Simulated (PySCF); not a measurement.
# One shape, several levels: doublet C2H7N+

We compute a comparison of 6 runs (UHF/STO-3G, UHF/3-21G, UB3LYP/6-31G*, U-wB97M-V/cc-pVDZ, UB2PLYP/cc-pVDZ, USCS-MP2/cc-pVDZ) of doublet C2H7N+. The job is set up through a Python script.

The results are computed with PySCF 2.14.0.

1 further run of the same task is left out (set aside as unsound or not needed).

## (1) The structure to begin with

C2H7N+: 10 atoms, total charge +1, spin state doublet. As SMILES of the parent species, `CCN`. The shape is that of a PBE0-D4/def2-TZVP optimisation. This is one conformer, not always the lowest. That shape belongs to the parent species and isn't relaxed for this state.

Bond lengths: C1–C2 1.521 Å, C2–N3 1.454 Å, C1–H4 1.094 Å, C1–H5 1.094 Å, C1–H6 1.094 Å, C2–H7 1.095 Å, C2–H8 1.095 Å, N3–H9 1.013 Å, N3–H10 1.013 Å. Some angles: C1–C2–N3 115.8°, C1–C2–H7 109.6°, C1–C2–H8 109.6°, N3–C2–H7 107.7°, N3–C2–H8 107.7°, C2–C1–H4 111.5°, C2–C1–H5 110.9°, C2–C1–H6 110.9°, C2–N3–H9 110.3°, C2–N3–H10 110.3°.

## (2) A single-point energy at UHF/STO-3G (run 1)

Input file job.py:

```python
from pyscf import gto, scf

mol = gto.M(
    atom='''
C     -1.485325     0.931635    -0.984736
C      0.149477    -1.233424    -0.034015
N      2.261624    -0.519486     1.571118
H     -3.029987     0.247365    -2.176209
H     -0.368119     2.265026    -2.102131
H     -2.318694     1.975709     0.593185
H      0.908769    -2.289403    -1.642739
H     -1.019129    -2.575319     1.021208
H      1.633101     0.417629     3.118426
H      3.425507     0.683703     0.641562
''',
    verbose=3,
    unit='bohr',
    charge=1,
    max_memory=1860,
    basis='sto-3g',
    spin=1,
)

hf = scf.UHF(mol)
hf.conv_tol = 1e-10
hf.kernel()
if not hf.converged:
    hf = hf.newton().run(hf.mo_coeff, hf.mo_occ)

etot = hf.e_tot
print('E = %.10f Eh' % etot)
```

Launch:

```console
$ OMP_NUM_THREADS=1 python job.py
```

What it wrote:

```text
converged SCF energy = -132.373176707186  <S^2> = 0.75899261  2S+1 = 2.0089725
E = -132.3731767072 Eh
```

It took 0.44 s on 1 thread of Intel Xeon 6975P-C (Granite Rapids), shared host; peak memory 0.1 GiB.

## (3) The energy at UHF/3-21G (run 2)

Input file mol.xyz:

```xyz
10

C     -0.786000     0.493000    -0.521100
C      0.079100    -0.652700    -0.018000
N      1.196800    -0.274900     0.831400
H     -1.603400     0.130900    -1.151600
H     -0.194800     1.198600    -1.112400
H     -1.227000     1.045500     0.313900
H      0.480900    -1.211500    -0.869300
H     -0.539300    -1.362800     0.540400
H      0.864200     0.221000     1.650200
H      1.812700     0.361800     0.339500
```

Input file job.py:

```python
from pyscf import gto

system = gto.M(
    atom='mol.xyz',
    charge=1,
    verbose=4,
    basis='3-21g',
    spin=1,
    max_memory=1860,
)

hf = system.UHF()
hf.conv_tol = 1e-10
hf.kernel()
if not hf.converged:
    hf = hf.newton().run(hf.mo_coeff, hf.mo_occ)

etot = hf.e_tot
print(f'total energy: {etot:.8f} hartree')
```

Launch:

```console
$ OMP_NUM_THREADS=1 python job.py
```

What it wrote:

```text
PySCF version 2.14.0

[... 102 lines left out ...]
converged SCF energy = -133.212117217353  <S^2> = 0.75994531  2S+1 = 2.0099207
total energy: -133.21211722 hartree
```

Wall time 0.56 s (1 thread of Intel Xeon 6975P-C (Granite Rapids), shared host); peak memory 0.12 GiB.

Runs 3 to 5 aren't shown in full; the table further down has their settings and results.

## (4) The energy at USCS-MP2/cc-pVDZ (run 6)

Input file input.xyz:

```xyz
10

C     -0.786000     0.493000    -0.521100
C      0.079100    -0.652700    -0.018000
N      1.196800    -0.274900     0.831400
H     -1.603400     0.130900    -1.151600
H     -0.194800     1.198600    -1.112400
H     -1.227000     1.045500     0.313900
H      0.480900    -1.211500    -0.869300
H     -0.539300    -1.362800     0.540400
H      0.864200     0.221000     1.650200
H      1.812700     0.361800     0.339500
```

Input file input.py:

```python
from pyscf import gto, mp

mol = gto.Mole()
mol.atom = 'input.xyz'
mol.basis = 'cc-pvdz'
mol.charge = 1
mol.max_memory = 1860
mol.spin = 1
mol.verbose = 4
mol.build()

calc0 = mol.UHF()
calc0.conv_tol = 1e-10
calc0.kernel()
if not calc0.converged:
    calc0 = calc0.newton().run(calc0.mo_coeff, calc0.mo_occ)

pt = mp.MP2(calc0, frozen=3).run()
energy = calc0.e_tot + 1.2 * pt.e_corr_os + pt.e_corr_ss / 3
print('E = %.10f Eh' % energy)
```

Launch:

```console
$ OMP_NUM_THREADS=1 python input.py
```

What it wrote:

```text
PySCF version 2.14.0

[... 106 lines left out ...]
converged SCF energy = -133.964301874261  <S^2> = 0.76077475  2S+1 = 2.0107459
[... 1 line left out ...]
******** <class 'pyscf.mp.ump2.UMP2'> ********
nocc = (np.int64(10), np.int64(9)), nmo = (74, 74)
frozen orbitals 3
E(UMP2) = -134.390271211858  E_corr = -0.425969337596086
E(SCS-UMP2) = -134.392536942637  E_corr = -0.428235068376068
E_corr(same-spin) = -0.0956863116221946
E_corr(oppo-spin) = -0.330283025973892
E = -134.3925369426 Eh
```

Wall time 1.4 s (1 thread of Intel Xeon 6975P-C (Granite Rapids), shared host); peak memory 0.17 GiB.

## (5) Overview of the runs

```
run                                level  integration grid  nlc grid  energy (Eh)  HOMO energy (eV)  LUMO energy (eV)   ⟨S²⟩  wall time
  1                           UHF/STO-3G                 –         –  -132.373177            -18.76             -4.37  0.759     0.44 s
  2                            UHF/3-21G                 –         –  -133.212117            -19.15             -5.80  0.760     0.56 s
  3  UB3LYP/6-31G* (spherical functions)                 5         –  -134.830496            -15.54            -12.10  0.753       14 s
  4                    U-wB97M-V/cc-pVDZ                 5         1  -134.748499            -17.98             -9.54  0.754       95 s
  5                      UB2PLYP/cc-pVDZ                 5         –  -134.678367            -16.97             -9.78  0.756       19 s
  6                     USCS-MP2/cc-pVDZ                 –         –  -134.392537            -19.14             -5.99  0.761      1.4 s
```

## (6) Results

```
                                                         quantity          value
                                              run 6: total energy  -134.39254 Eh
run 6: HOMO energy (Hartree–Fock orbitals) (highest over α and β)      -19.14 eV
 run 6: LUMO energy (Hartree–Fock orbitals) (lowest over α and β)       -5.99 eV
               run 6: correlation energy (3 core orbitals frozen)     -428.2 mEh
                         run 6: ⟨S²⟩ of the reference determinant          0.761
```

What this shows: Totals of different functionals can't be ranked against each other. In run 1 the basis is minimal, so the values are rough. All runs together took 2.2 min, the longest 95 s.
